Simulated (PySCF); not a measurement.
Species: C3H7P.
Cartesian coordinates in Å at the GFN2-xTB level; atoms count from 1:
```
atom  x, y, z in Å
C1     1.9556   -0.1723   -0.5852
C2     0.9490   -0.3394    0.2567
P3    -0.2876    0.9240    0.6772
C4    -1.7952   -0.0153    0.1355
H5     2.0918    0.7483   -1.1301
H6     2.6875   -0.9444   -0.7619
H7     0.8450   -1.2635    0.8149
H8    -0.1411    1.6585   -0.5065
H9    -1.6531   -0.4638   -0.8459
H10   -2.6413    0.6683    0.1088
H11   -2.0052   -0.7976    0.8639
```

Computed with TDDFT CAM-B3LYP/def2-SVPD, vertical, gas phase, core orbitals frozen in the response in PySCF.

Transition dipole moments from the ground state, in atomic units and in the frame of the coordinates above (overall signs are arbitrary), for the states with f of 0.002 or more among the lowest 7:

```tsv
state	E (eV)	μx	μy	μz
S1	5.780	-1.024	0.405	0.376
S2	6.299	0.463	0.266	-0.230
S3	6.609	-0.036	0.021	0.230
S4	7.188	-0.385	0.209	-0.056
S5	7.316	-0.037	0.305	0.277
S6	7.364	-0.558	-0.107	0.514
S7	7.727	0.461	0.417	0.612
```

Q: What oscillator strength does each state have?

A: f = (2/3) ΔE |μ|² with ΔE in hartree (27.2114 eV).

```
state  |μ|² (au)  |μ| (D)      f
   S1      1.354     2.96  0.192
   S2      0.338     1.48  0.052
   S3      0.054     0.59  0.009
   S4      0.195     1.12  0.034
   S5      0.172     1.05  0.031
   S6      0.587     1.95  0.106
   S7      0.761     2.22  0.144
```

Q: Which bond between heavy atoms lies closest to the direction of the S1 transition dipole?

A: C2–P3, at 24° from it; next C1–C2 at 34°.

Q: What angle do the transition dipoles of S1 and S6 make?

A: |cos θ| = |μa·μb| / (|μa| |μb|) = 0.81, so θ ≈ 36° (taken between 0 and 90°, since the signs are arbitrary).

Q: How is the summed strength of these states shared among x, y and z?

A: (2/3) Σ ΔE μα² gives 0.304 for x, 0.094 for y and 0.170 for z, 0.568 in all.

Q: What peak molar absorption coefficient would the strongest computed level give as a lone Gaussian band 0.5 eV wide at half height?

A: ε(max) = 2.175×10⁸ f / FWHM, with the width in cm⁻¹. S1: 2.175×10⁸ × 0.1918 / 4033 ≈ 10000 L mol⁻¹ cm⁻¹.

One conformer stands for the species.

The TDDFT CAM-B3LYP/def2-SVPD run behind this (11 atoms in its input) took 32 s on one thread (processor not recorded).
